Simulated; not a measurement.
Input file:

```yaml
crystal:
  periodic: [false, false, false]
  atoms:
    - {symbol: B, position_ang: [0.002337, -0.001845, 1.092321]}
    - {symbol: Ge, position_ang: [0.001504, -0.017987, -0.760232]}
    - {symbol: C, position_ang: [0.049468, 0.041323, -2.578245]}
    - {symbol: H, position_ang: [-0.053309, -0.021491, 2.246157]}
basis:
  gaussian: {orbitals: cc-pVDZ}
magnetization: {spin_polarized: true, initial_magnetization: 0}
hamiltonian: {xc: {name: PBE0}}
output: {orbitals: {seedname: orbitals}}
```

```sh
$ dft run in.yaml --threads 1 --pin off --events-out ev --progress --plain --max-ram 2393MiB
```

The program prints:

```
639 factors; integrals over basis functions are off by at most 1.1e-3 eV
mean field evaluation 1: about -58222.5581 eV, gradient 3.4e1 eV
mean field evaluation 2: about -58129.4852 eV, gradient 9.4e1 eV
mean field evaluation 4: about -58228.3151 eV, gradient 1.4e1 eV
mean field evaluation 8: about -58229.6532 eV, gradient 5.3e-1 eV
mean field evaluation 16: about -58229.6553 eV, gradient 3.3e-4 eV
mean field evaluation 32: about -58229.9935 eV, gradient 2.5e-5 eV
mean field evaluation 64: about -58229.9935 eV, gradient 1.0e-4 eV
mean field evaluation 96: about -58228.8134 eV, gradient 5.2e0 eV
mean field -58229.99352787 eV, -2139.9127924421 hartree, gradient 1.9e-5 eV, S^2 1.017668; 8 other end points of the search recorded, 0 dependent functions left out
reference -58229.99354818 eV, -2139.9127931885 hartree; 22, 22 occupied and 38, 38 virtual orbitals, 639 factors
Total energy: -58229.99354818 eV, -2139.9127931885 hartree
```

Ran on 1 thread of Arm Neoverse V2, shared host: 14 s wall, 0.19 GiB peak host memory.
